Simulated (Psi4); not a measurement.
# HSClO2 (SMILES O=[SH](=O)Cl): M06-L/6-311+G(d,p)

What is the vertical singlet–triplet gap of HSClO2 at M06-L/6-311+G**? 

The calculation is run with Psi4 1.11.

1 further run of the same task is left out (set aside as unsound or not needed).

## (1) Starting point

HSClO2 has 5 atoms, charge 0, and is taken as a singlet. As SMILES, `O=[SH](=O)Cl`. Geometry: relaxed at GFN2-xTB.

Bond lengths: O1–S2 1.420 Å, S2–O3 1.420 Å, S2–Cl4 2.041 Å, S2–H5 1.399 Å. Angles: O1–S2–O3 121.1°, O1–S2–Cl4 109.2°, O3–S2–Cl4 109.1°, O1–S2–H5 107.8°, O3–S2–H5 107.8°, Cl4–S2–H5 99.9°.

## (2) The energy at M06-L/6-311+G(d,p)

calc.inp reads:

```
memory 1.6 GB

molecule geom {
  O
  S 1 1.420066
  O 2 1.420161 1 121.0909
  Cl 2 2.040551 1 109.16041 3 127.84252
  H 2 1.398861 1 107.78638 3 -124.5974
  symmetry c1
  no_reorient
  no_com
}

set {
  basis 6-311+G**
  puream true
  e_convergence 1e-09
  d_convergence 1e-08
  scf_type pk
  dft_radial_points 99
  dft_spherical_points 590
}

result, w = energy('m06-l', return_wfn=True)
oeprop(w, 'MULLIKEN_CHARGES', 'MAYER_INDICES', 'LOWDIN_CHARGES')
```

Started as:

```console
psi4 -n 1 calc.inp calc.out
```

calc.out:

```text
[...]
  Running in c1 symmetry.
[...]
  Nuclear repulsion =  243.413503048689478
[...]
  Multiplicity = 1
[...]
  Nalpha       = 25
  Nbeta        = 25
[...]
    Number of basis functions: 110
[...]
   @RKS iter   1: -1009.08400970623677    6.28477e-01   8.76611e-03 DIIS/ADIIS
[...]
   @RKS iter  13: -1009.40033704950099   -3.75167e-12   4.12796e-09 DIIS
[...]
    Orbital Energies [Eh]
    ---------------------
    Doubly Occupied:
       1A   -101.231382     2A    -88.790608     3A    -19.017635
       4A    -19.017512     5A     -9.450396     6A     -8.127450
       7A     -7.161248     8A     -7.150023     9A     -7.149503
      10A     -6.038321    11A     -6.035765    12A     -6.034918
      13A     -1.152220    14A     -1.051642    15A     -0.859762
      16A     -0.669652    17A     -0.543640    18A     -0.503476
      19A     -0.472437    20A     -0.367561    21A     -0.365962
      22A     -0.341931    23A     -0.338319    24A     -0.334398
      25A     -0.309435
[...]
  @RKS Final Energy: -1009.40033704950099
   => Energetics <=
    Nuclear Repulsion Energy =            243.4135030486894777
    One-Electron Energy =               -1875.2906678264375842
    Two-Electron Energy =                 694.1141774220632215
    DFT Exchange-Correlation Energy =     -71.6373496938161765
    Empirical Dispersion Energy =           0.0000000000000000
    VV10 Nonlocal Energy =                  0.0000000000000000
    Total Energy =                      -1009.4003370495009904
[...]
 Multipole Moments:
 ------------------------------------------------------------------------------------
     Multipole            Electronic (a.u.)      Nuclear  (a.u.)        Total (a.u.)
 ------------------------------------------------------------------------------------
 L = 1.  Multiply by 2.5417464519 to convert [e a0] to [Debye]
 Dipole X            :          1.9854650           -2.4515889           -0.4661240
 Dipole Y            :          1.1374581           -0.3924925            0.7449655
 Dipole Z            :          0.6430821           -0.2232826            0.4197995
 Magnitude           :                                                    0.9738977
[...]
  Mulliken Charges: (a.u.)
   Center  Symbol    Alpha    Beta     Spin     Total
       1     O     4.12276  4.12276  0.00000 -0.24551
       2     S     7.79851  7.79851  0.00000  0.40298
       3     O     4.12300  4.12300  0.00000 -0.24599
       4    CL     8.48141  8.48141  0.00000  0.03718
       5     H     0.47433  0.47433  0.00000  0.05134
   Total alpha = 25.00000, Total beta = 25.00000, Total charge =  0.00000
  Lowdin Charges: (a.u.)
   Center  Symbol    Alpha    Beta     Spin     Total
       1     O     4.29321  4.29321  0.00000 -0.58642
[...]
```

Run time: 17 s. Hardware: 1 thread of AMD EPYC 9R45 (Zen 5), shared host; peak memory 0.53 GiB.

## (3) The triplet: energy and gradient at UM06-L/6-311+G(d,p)

clho2s.xyz reads:

```xyz
5
ClHO2S
O      0.148470    -1.060370     1.066830
S      0.154100    -0.104110     0.017010
O      0.880580    -0.334830    -1.181260
Cl    -1.770220     0.385150    -0.453590
H      0.587070     1.114160     0.551020
```

calc.py reads:

```python
import psi4

psi4.set_memory('1600 MB')
psi4.set_num_threads(1)
psi4.core.set_output_file('psi4.out', False)

with open('clho2s.xyz') as f:
    atoms = ''.join(f.readlines()[2:])
molecule = psi4.geometry('0 3\n' + atoms + 'symmetry c1\nno_reorient\nno_com')

psi4.set_options({
    'reference': 'uks',
    'puream': True,
    'e_convergence': 1e-09,
    'd_convergence': 1e-08,
    'scf_type': 'pk',
    'dft_radial_points': 99,
    'dft_spherical_points': 590,
    'maxiter': 200,
})

E, wfn = psi4.gradient("m06-l/6-311+G**", return_wfn=True)
psi4.oeprop(wfn, "MULLIKEN_CHARGES", "DIPOLE", "LOWDIN_CHARGES")
print('gradient / Eh bohr^-1')
print(E.np.round(6))
print(f'energy = {wfn.energy():.10f} Eh')
for k, v in sorted(psi4.core.scalar_variables().items()):
    print(f'{k:45s} {v:18.10f}')
```

Started as:

```console
python calc.py
```

psi4.out:

```text
[...]
  Running in c1 symmetry.
[...]
  Nuclear repulsion =  243.413549884226541
[...]
  Multiplicity = 3
[...]
  Nalpha       = 26
  Nbeta        = 24
[...]
    Number of basis functions: 110
[...]
   @UKS iter   1: -1008.82878421727207    8.83704e-01   9.08611e-03 DIIS/ADIIS
[...]
   @UKS iter  16: -1009.20924795012911   -2.27374e-12   7.34188e-09 DIIS
[...]
   @S^2 Observed:                2.007538761E+00
[...]
  @UKS Final Energy: -1009.20924795012911
   => Energetics <=
    Nuclear Repulsion Energy =            243.4135498842265406
    One-Electron Energy =               -1875.3857454161197893
    Two-Electron Energy =                 694.4147324243460844
    DFT Exchange-Correlation Energy =     -71.6517848425819039
    Empirical Dispersion Energy =           0.0000000000000000
    VV10 Nonlocal Energy =                  0.0000000000000000
    Total Energy =                      -1009.2092479501291109
[...]
  -Total Gradient:
     Atom            X                  Y                   Z
    ------   -----------------  -----------------  -----------------
       1       -0.014274744026     0.069829378793    -0.067987766939
       2       -0.048664130346    -0.066992618460    -0.037727197882
       3       -0.060402488505     0.023988352467     0.073989452910
       4        0.137783942701    -0.030464575219     0.035246660751
       5       -0.014561643265     0.003797426996    -0.003507729095
[...]
 Multipole Moments:
 ------------------------------------------------------------------------------------
     Multipole            Electronic (a.u.)      Nuclear  (a.u.)        Total (a.u.)
 ------------------------------------------------------------------------------------
 L = 1.  Multiply by 2.5417464519 to convert [e a0] to [Debye]
 Dipole X            :         35.5244966          -35.5432351           -0.0187385
 Dipole Y            :         10.3955955           -9.7616638            0.6339317
 Dipole Z            :         14.9443389          -14.7460810            0.1982579
 Magnitude           :                                                    0.6644748
[...]
  Mulliken Charges: (a.u.)
   Center  Symbol    Alpha    Beta     Spin     Total
       1     O     4.28820  3.92172  0.36648 -0.20991
       2     S     7.92769  7.68446  0.24323  0.38786
       3     O     4.28857  3.92109  0.36749 -0.20966
       4    CL     8.91826  8.00443  0.91383  0.07731
       5     H     0.57728  0.46831  0.10897 -0.04559
   Total alpha = 26.00000, Total beta = 24.00000, Total charge = -0.00000
  Lowdin Charges: (a.u.)
   Center  Symbol    Alpha    Beta     Spin     Total
       1     O     4.43223  4.08305  0.34918 -0.51528
[...]
```

Standard output:

```text
gradient / Eh bohr^-1
[[-0.014275  0.069829 -0.067988]
 [-0.048664 -0.066993 -0.037727]
 [-0.060402  0.023988  0.073989]
 [ 0.137784 -0.030465  0.035247]
 [-0.014562  0.003797 -0.003508]]
energy = -1009.2092479501 Eh
CURRENT ENERGY                                  -1009.2092479501
CURRENT REFERENCE ENERGY                        -1009.2092479501
DD SOLVATION ENERGY                                 0.0000000000
DFT FUNCTIONAL TOTAL ENERGY                     -1009.2092479501
DFT TOTAL ENERGY                                -1009.2092479501
DFT VV10 ENERGY                                     0.0000000000
DFT XC ENERGY                                     -71.6517848426
GRID ELECTRONS ALPHA                               25.9999999099
GRID ELECTRONS BETA                                23.9999999145
GRID ELECTRONS TOTAL                               49.9999998244
NUCLEAR REPULSION ENERGY                          243.4135498842
ONE-ELECTRON ENERGY                             -1875.3857454161
PCM POLARIZATION ENERGY                             0.0000000000
PE ENERGY                                           0.0000000000
SCF ITERATION ENERGY                            -1009.2092479501
SCF ITERATIONS                                     16.0000000000
SCF TOTAL ENERGY                                -1009.2092479501
TWO-ELECTRON ENERGY                               694.4147324243
XC GRID RADIAL POINTS                              99.0000000000
XC GRID SPHERICAL POINTS                          590.0000000000
XC GRID TOTAL POINTS                           281643.0000000000
```

It took 39 s on 1 thread of AMD EPYC 9R45 (Zen 5), shared host; peak memory 0.53 GiB.

## (4) What came out

At M06-L/6-311+G**:

```
                                        quantity           value
                           singlet: total energy  -1009.40034 Eh
                          singlet: dipole moment          2.48 D
                            singlet: HOMO energy        -8.42 eV
                            singlet: LUMO energy        -2.97 eV
                          singlet: HOMO–LUMO gap         5.45 eV
                           triplet: total energy  -1009.20925 Eh
                          triplet: dipole moment          1.69 D
     triplet: HOMO energy (highest over α and β)        -3.30 eV
                                   triplet: ⟨S²⟩           2.008
               triplet: largest force on an atom      7.479 eV/Å
vertical energy of the triplet above the singlet        5.200 eV
```

What this shows: At this shape the triplet lies 5.20 eV (502 kJ/mol) above the singlet. Mulliken charges (triplet) run from -0.21 on O1 to +0.39 on S2; in a basis this large or diffuse they mean little.
